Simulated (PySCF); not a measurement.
# QCISD(T)/STO-3G run of [BH4]− (borohydride)

What is the energy change on altering one bond length of [BH4]− (borohydride) at QCISD(T)/STO-3G? 

The results are computed with PySCF 2.14.0.

10 further runs of the same task are left out: 1 that didn't finish, 9 set aside as unsound or not needed.

### 1 Starting point

[BH4]−: 5 atoms, total charge -1, spin state singlet. As SMILES, `[BH4-]`. Geometry: relaxed at GFN2-xTB.

Bond lengths: B1–H2 1.228 Å, B1–H3 1.229 Å, B1–H4 1.229 Å, B1–H5 1.229 Å. Angles: H2–B1–H3 109.5°, H2–B1–H4 109.5°, H2–B1–H5 109.5°, H3–B1–H4 109.5°, H3–B1–H5 109.4°, H4–B1–H5 109.5°.

### 2 A single-point energy at QCISD(T)/STO-3G

Input file run.py:

```python
# [BH4-]
from pyscf import gto, cc

mol = gto.M(
    atom='''
B      0.000100     0.000170    -0.000110
H      0.683660     0.997010     0.217690
H      0.726340    -0.988490    -0.067070
H     -0.600410     0.139700    -1.063360
H     -0.809690    -0.148380     0.912850
''',
    basis='sto-3g',
    charge=-1,
    spin=0,
    max_memory=1860,
    verbose=3,
)

calc0 = mol.RHF()
calc0.conv_tol = 1e-10
calc0.kernel()
if not calc0.converged:
    calc0 = calc0.newton().run(calc0.mo_coeff, calc0.mo_occ)

mycc = cc.QCISD(calc0, frozen=1)
mycc.kernel()
e_t = mycc.qcisd_t()
e_tot = mycc.e_tot + e_t
print(f'total energy: {e_tot:.8f} hartree')
```

The run is started by

```sh
$ OMP_NUM_THREADS=1 python run.py
```

What it wrote:

```text
converged SCF energy = -26.5475143503682
E(QCISD) = -26.61559066337846  E_corr = -0.06807631301026404
QCISD(T) correction = -0.000170442856867238
total energy: -26.61576111 hartree
```

Wall time 0.78 s (1 thread of Arm Neoverse V1, shared host); peak memory 0.12 GiB.

### 3 The distorted shape

Input file run.py:

```python
from pyscf import gto, scf, cc

mol = gto.M(
    atom='''
B   -0.546753  -0.797309  -0.174352
H    0.683660   0.997010   0.217690
H    0.179487  -1.785969  -0.241312
H   -1.147263  -0.657779  -1.237602
H   -1.356543  -0.945859   0.738608
''',
    verbose=3,
    max_memory=1860,
    basis='sto-3g',
    charge=-1,
)

myscf = scf.RHF(mol)
myscf.conv_tol = 1e-10
myscf.kernel()
if not myscf.converged:
    myscf = myscf.newton().run(myscf.mo_coeff, myscf.mo_occ)

mycc = cc.QCISD(myscf, frozen=1)
mycc.kernel()
e_t = mycc.qcisd_t()
energy = mycc.e_tot + e_t
print('Final energy', energy)
```

The run is started by

```sh
$ OMP_NUM_THREADS=1 python run.py
```

What it wrote:

```text
converged SCF energy = -26.3611284210237
E(QCISD) = -26.46665630616118  E_corr = -0.1055278851374444
QCISD(T) correction = -0.000912463301438261
Final energy -26.46756876946262
```

Run time: 0.68 s. Hardware: 1 thread of Arm Neoverse V1, shared host; peak memory 0.1 GiB.

### 4 Results

At QCISD(T)/STO-3G, 1 core orbital frozen:

```
                                                              quantity         value
                                             first shape: total energy  -26.61576 Eh
                      first shape: HOMO energy (Hartree–Fock orbitals)      -2.19 eV
                      first shape: LUMO energy (Hartree–Fock orbitals)      28.60 eV
    first shape: HOMO–LUMO gap (to an unbound level, set by the basis)      30.79 eV
               first shape: correlation energy (1 core orbital frozen)     -68.2 mEh
                                           first shape: (T) correction     -0.17 mEh
                                            first shape: T1 diagnostic         0.005
                                         distorted shape: total energy  -26.46757 Eh
                  distorted shape: HOMO energy (Hartree–Fock orbitals)       1.91 eV
                  distorted shape: LUMO energy (Hartree–Fock orbitals)      15.57 eV
distorted shape: HOMO–LUMO gap (to an unbound level, set by the basis)      13.67 eV
           distorted shape: correlation energy (1 core orbital frozen)    -106.4 mEh
                                       distorted shape: (T) correction     -0.91 mEh
                                        distorted shape: T1 diagnostic         0.044
     energy change with the B1–H2 bond stretched from 1.228 to 2.211 Å      4.033 eV
```

**Reading.** With the B1–H2 bond stretched from 1.228 to 2.211 Å the energy rises by 4.03 eV (389 kJ/mol). The first shape isn't relaxed at this level, so the change isn't measured from a minimum. The minimal basis adds a large error of its own. The triples (first shape) make up 0.2 % of the correlation energy. The T1 diagnostic (distorted shape) of 0.044 is above the customary mark for such species, so a single reference may not serve. Mulliken charges (distorted shape) of the mean-field density run from -0.49 on H2 to +0.03 on B1. The triples (distorted shape) make up 0.9 % of the correlation energy. The HOMO (distorted shape) lies at positive energy, 1.91 eV: the electron is unbound at this level or held by a compact basis; values depend on the basis.
